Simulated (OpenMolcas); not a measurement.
# A workflow on quartet SiH3

Wanted: a series of 9 runs (ROHF/3-21G, CASSCF(7,7)/3-21G, CASPT2(7,7)/3-21G, CASPT2[IPEA 0](7,7)/3-21G, SC-NEVPT2(7,7)/3-21G, PC-NEVPT2(7,7)/3-21G, MC-PDFT[tPBE](7,7)/3-21G, MRCI(7,7)/3-21G, and more) of quartet SiH3. 

The results are computed with OpenMolcas 26.06.

### Step 1. The molecule

The species is SiH3 (4 atoms), meant as a quartet with charge 0. SMILES of the parent species: `[SiH3]`. The shape is that of a GFN2-xTB optimisation. That shape belongs to the parent species and isn't relaxed for this state.

Bond lengths: Si1–H2 1.449 Å, Si1–H3 1.449 Å, Si1–H4 1.448 Å. Angles: H2–Si1–H3 115.4°, H2–Si1–H4 115.4°, H3–Si1–H4 115.3°.

### Step 2. The energy at ROHF/3-21G (run 1)

File step1.input:

```
&gateway
 baslib = $CurrDir
 coord
 4
 angstrom
 Si       0.206560      -0.018900      -0.115090
 H        0.587110       0.661780       1.105640
 H       -0.194960      -1.401590       0.043390
 H       -0.598710       0.758710      -1.033940
 basis = 3-21G
 group = NoSym

&seward

&scf
 uhf
 spin = 4
 prorbitals = 1 1

&rasscf
 fileorb = $Project.UnaOrb
 spin = 4
 nactel = 3 0 0
 inactive = 7
 ras2 = 3
 outorbitals = Canonical
 orblisting = Nothing
```

The basis set 3-21G is read from a file made from the Basis Set Exchange's data (not shown).

Command:

```bash
$ export MOLCAS_MEM=1860
$ pymolcas step1.input > step1.log
```

Output (excerpt; [...] marks lines left out):

```text
--- Start Module: gateway ---
[...]
--- Stop Module: gateway /rc=_RC_ALL_IS_WELL_ ---
[...]
      Basis functions           19
[...]
--- Start Module: scf ---
[...]
       Convergence after  29 Iterations
[...]
::    Total SCF energy                               -288.7401684443
[...]
      Total spin, S                                     1.5012857127
[...]
--- Stop Module: scf /rc=_RC_ALL_IS_WELL_ ---
--- Start Module: rasscf ---
[...]
      Number of active orbitals                  3
[...]
      Spin quantum number                      1.5
[...]
      Active orbitals                            3
[...]
      Number of CSFs                             1
[...]
      Number of root(s) required                 1
[...]
      Convergence after 13 iterations
[...]
      printout of CI-coefficients larger than  0.05 for root  1
      energy=    -288.738734
      conf/sym  111     Coeff  Weight
             1  uuu   1.00000 1.00000
      Natural orbitals and occupation numbers for root  1
      sym 1:   1.000000   1.000000   1.000000
      ************************************************************************************************************************
      *                                                    Final results                                                     *
[...]
::    RASSCF root number  1 Total energy:   -288.73873398
[...]
      Total electronic charge=   17.000000
      Total            charge=   -0.000000
[...]
      Dipole Moment (debye):
      Origin of the operator (angstrom)=    0.1797   -0.0164   -0.1001
                   X= -8.7835E-02               Y= -1.2577E+00               Z= -2.4992E-02           Total=  1.2610E+00
      Quadrupole Moment (debye*angstrom):
[...]
--- Stop Module: rasscf /rc=_RC_ALL_IS_WELL_ ---
[...]
```

Run time: 1.9 s. Hardware: 1 thread of Intel Xeon 6975P-C (Granite Rapids), shared host; peak memory 0.37 GiB.

### Step 3. The energy at CASSCF(7,7)/3-21G (run 2)

File step2.input:

```
&GATEWAY
  BasLib
  $CurrDir
  Coord
  4
  angstrom
  Si       0.206560      -0.018900      -0.115090
  H        0.587110       0.661780       1.105640
  H       -0.194960      -1.401590       0.043390
  H       -0.598710       0.758710      -1.033940
  Basis
  3-21G
  Group
  NoSym

&SEWARD

&RASSCF
  FileOrb
  $CurrDir/step1.RasOrb
  Spin
  4
  Nactel
  7 0 0
  Inactive
  5
  Ras2
  7
  OrbListing
  Nothing
  OrbAppear
  Compact
```

The basis set 3-21G is read from a file made from the Basis Set Exchange's data (not shown).

Command:

```bash
$ export MOLCAS_MEM=1860
$ pymolcas step2.input > step2.log
```

Output (excerpt; [...] marks lines left out):

```text
--- Start Module: gateway ---
[...]
--- Stop Module: gateway /rc=_RC_ALL_IS_WELL_ ---
--- Start Module: seward ---
[...]
      Basis functions           19
--- Stop Module: seward /rc=_RC_ALL_IS_WELL_ ---
--- Start Module: rasscf ---
[...]
      Number of active orbitals                  7
[...]
      Spin quantum number                      1.5
[...]
      Active orbitals                            7
[...]
      Number of CSFs                           392
[...]
      Number of root(s) required                 1
[...]
      Convergence after 14 iterations
[...]
      printout of CI-coefficients larger than  0.05 for root  1
      energy=    -288.775800
      conf/sym  1111111     Coeff  Weight
             1  22uuu00   0.98089 0.96214
            38  202uu0u  -0.06439 0.00415
            40  ud2uuu0  -0.05620 0.00316
           181  20uuu20   0.06121 0.00375
           187  20uuu02   0.06661 0.00444
           195  uduuuud   0.05695 0.00324
      Natural orbitals and occupation numbers for root  1
      sym 1:   1.978146   1.957591   1.006561   1.000372   0.997653   0.025996   0.033681
      ************************************************************************************************************************
      *                                                    Final results                                                     *
[...]
::    RASSCF root number  1 Total energy:   -288.77580037
[...]
      Total electronic charge=   17.000000
      Total            charge=   -0.000000
[...]
      Dipole Moment (debye):
      Origin of the operator (angstrom)=    0.1797   -0.0164   -0.1001
                   X= -2.3128E-01               Y= -1.1058E+00               Z=  6.0699E-02           Total=  1.1313E+00
      Quadrupole Moment (debye*angstrom):
[...]
--- Stop Module: rasscf /rc=_RC_ALL_IS_WELL_ ---
[...]
```

Wall time 1.4 s (1 thread of Intel Xeon 6975P-C (Granite Rapids), shared host); peak memory 0.37 GiB.

Runs 3 to 8 aren't shown in full; the table further down has their settings and results.

(Part 1 of 2 ends here.)
